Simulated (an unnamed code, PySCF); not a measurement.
Species: sum formula BNH$_{2}$F$_{2}$, charge 0, multiplicity 1. SMILES: NB(F)F
Geometry from a B3LYP-D3(BJ)/def2-TZVP (unnamed code) optimisation:
```xyz
6

B      0.0183    -0.0197     0.0248
F      1.2393    -0.4934    -0.2319
F     -0.5103    -0.2912     1.2198
N     -0.6792     0.7310    -0.9204
H     -1.5987     1.0964    -0.7469
H     -0.2993     0.9462    -1.8251
```
Charge 0, spin multiplicity 1.


Quantity: enthalpy of formation at 298 K (from the atomisation energy, B3LYP-D3(BJ)/def2-TZVP harmonic zero-point and thermal terms from PySCF, and the atoms' enthalpies of formation in the G2/97 table, which holds older values for B and Si; no spin-orbit terms, and no core term in the frozen-core levels), in kcal/mol. Valence correlation only, unless marked. UHF or UKS for open shells. Spin-orbit coupling is left out. No relativistic terms. The coupled-cluster limit lacks core correlation, which all-electron functionals hold. CBS(X,Y): correlation extrapolated as X^-3; Hartree-Fock from the larger set. The bracket is a focal-point correction in the basis named.

| level | program | enthalpy of formation at 298 K (kcal/mol) |
|---|---|---|
| HF/def2-TZVPD | PySCF | -45.6 |
| PBE/def2-TZVPD | unnamed code | -224.7 |
| r2SCAN0-D4/def2-TZVPD | unnamed code + dftd4 | -196.9 |
| HSE06-D3(BJ)/def2-TZVPD | unnamed code + dftd3 | -209.4 |
| B2GP-PLYP-D4/def2-TZVPD | unnamed code + dftd4 | -205.3 |
| CCSD(T) with core electrons/cc-pwCVTZ | unnamed code | -196.7 |
| RI-MP2/CBS(aug-cc-pVTZ,aug-cc-pVQZ)+[CCSD(T)-MP2]/aug-cc-pVTZ | unnamed code | -210.4 |
